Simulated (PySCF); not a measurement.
Gas-phase reaction: 2 C2H6 + 2 HCHO (formaldehyde) ⇌ 2 CH3OH + C4H8 (1-butene)

Method: PySCF energies (xtb for GFN2) plus ideal-gas RRHO corrections (1 bar). Table values come from the NASA 1993 polynomials. † marks an energy on the PBE0/def2-TZVP geometry and frequencies; other levels use their own. MP2 and CCSD(T) freeze the core. All species are closed-shell singlets. MP2 isn't extrapolated to the basis-set limit. CCSD(T) isn't extrapolated to the basis-set limit.

| level | ΔH°(298 K), kJ |
|---|---|
| table | -17.6 |
| CCSD(T)/def2-SVP† | 32.9 |
| GFN2-xTB | ? |
| HF/def2-TZVP† | 29.0 |
| MP2/def2-TZVPP† | -10.6 |
| PBE/def2-TZVP† | 5.7 |
| PBE0/def2-QZVP† | -19.9 |
| PBE0/def2-SVP† | ? |
| PBE0/def2-TZVP | -10.2 |
| r2SCAN/def2-TZVP† | ? |
| LDA/def2-TZVP† | -60.9 |
| ωB97M-V/def2-TZVP† | ? |

Problem. What belongs in the gaps?

Solution. 
- GFN2-xTB, ΔH°(298 K), kJ: -74.8
- PBE0/def2-SVP†, ΔH°(298 K), kJ: -1.6
- r2SCAN/def2-TZVP†, ΔH°(298 K), kJ: -4.7
- ωB97M-V/def2-TZVP†, ΔH°(298 K), kJ: -4.6
